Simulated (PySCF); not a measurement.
# Cost of excited-state runs on Thioacetone (CC(C)=S, C3H6S)

Numbering as in the mapped SMILES `[CH3:1][C:2]([CH3:3])=[S:4]`. Each H is labelled by its parent atom.

PySCF with density fitting, on 1 thread of an AMD EPYC 9R45 96-Core, shared host. Command: `OMP_NUM_THREADS=1 python excited_run.py task.json out`

(1) How long does each of these runs take, and how much memory?
- vibronic structure, BHandHLYP/6-31+G*; Tamm-Dancoff; grid level 1
- excited-state relaxation, BHandHLYP/6-31+G*; state S1; TDA; grid level 1
- excited-state relaxation, BHandHLYP/6-31+G*; state T1; TDA; grid level 1
- excited-state relaxation, BHandHLYP/6-31+G*; state T1; UKS; grid level 1

## Answers

(1) 
| run | level | basis functions | wall time | peak memory (GiB) |
| --- | --- | --- | --- | --- |
| vibronic structure | BHandHLYP/6-31+G* | 88 | 3.1 s | 0.46 |
| excited-state relaxation | BHandHLYP/6-31+G* | 88 | 35 s | 0.46 |
| excited-state relaxation | BHandHLYP/6-31+G* | 88 | 29 s | 0.48 |
| excited-state relaxation | BHandHLYP/6-31+G* | 88 | 28 s | 0.42 |

Times from a shared host are rough.
